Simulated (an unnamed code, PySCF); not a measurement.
Breaking the C1–H3 bond in C2H4 (SMILES C=C) (multiplicity 1 held, fragments rigid). Energies count from the point at 1.083 Å.
Geometry at that point (charge 0, multiplicity 1):
```xyz
6

C     -0.66203    -0.00498    -0.01849
C      0.66203     0.00498     0.01849
H     -1.23919     0.91177    -0.00780
H     -1.22385    -0.93029    -0.06098
H      1.23919    -0.91177     0.00780
H      1.22385     0.93029     0.06098
```

U- levels take the lowest unrestricted solution at each point, which mixes spins at long bonds. Active spaces are followed from a long bond inwards. Curves can end on different states.

Cores are frozen in the correlated methods. Rows in 6-31G* carry no dispersion term and start afresh at each structure (6-31G* with six Cartesian d functions).

Programs: unnamed code (Gaussian orbitals); PySCF for 6-31G* rows.

Q: What is the computed energy at R = 3.467 Å (U-HF/6-31G*)?

A: 91.7 kcal/mol

Q: Predict the energy at R = 3.467 Å from FIC-MRCISD+Q on CASSCF(2,2)/cc-pVTZ.

A: 118.2 kcal/mol

Q: Estimate the energy at R = 3.467 Å that U-r2SCAN/cc-pVTZ returns for this input.

A: 114.5 kcal/mol

Doubts at one or more of the structures used: a spin-contaminated determinant (U-HF/6-31G*, U-r2SCAN/cc-pVTZ).

The unnamed code is an electronic-structure program.
